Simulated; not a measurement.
A made-up structure of C$_{3}$H$_{6}$N (charge +1), singlet:

C1  (-0.597, 0.605, -0.151)
N2  (-1.691, 1.084, 0.185)
C3  (0.504, 0.121, -0.488)
C4  (1.138, -1.036, 0.174)
H5  (-2.549, 0.733, -0.239)
H6  (-1.725, 1.827, 0.883)
H7  (1.003, 0.607, -1.329)
H8  (1.307, -1.813, -0.578)
H9  (2.127, -0.729, 0.529)
H10  (0.543, -1.426, 0.996)
(Å)

It is relaxed with PBE-D4/def2-SVP and then PBE0-D4/def2-TZVP. Atoms count as bonded within 1.22 times the sum of their covalent radii (H–H: 0.88 Å). The end point is not checked to be a true minimum.

Task: Does its bonding change? (Judge from chemistry; the calculation decides.)

Result: The calculation gives: No: no bond forms or breaks.

Where it ends: The first stage lowers the energy by 0.22 eV in 6 steps. It ends as C₃H₆N ([CH3][CH][C][NH2]), total charge +1:
```xyz
10
angstrom
C -0.6197 0.6123 -0.1422
N -1.7230 1.1134 0.1812
C 0.5100 0.1059 -0.4798
C 1.1804 -1.0628 0.1694
H -2.5970 0.7915 -0.2316
H -1.7879 1.8649 0.8659
H 0.9993 0.5992 -1.3229
H 1.3393 -1.8363 -0.5851
H 2.1601 -0.7447 0.5326
H 0.5997 -1.4702 0.9937
```

Labels in which every atom is bracketed show which atoms are joined, not bond orders.

For scale, one of the runs: PBE0-D4/def2-TZVP relaxation, 160 basis functions, launched by `dft run in.yaml --threads 2 --pin off --events-out ev --progress --plain --max-ram 4352MiB`. The run took about 20 s on 2 CPU threads of an Intel Xeon Platinum 8488C (shared host).
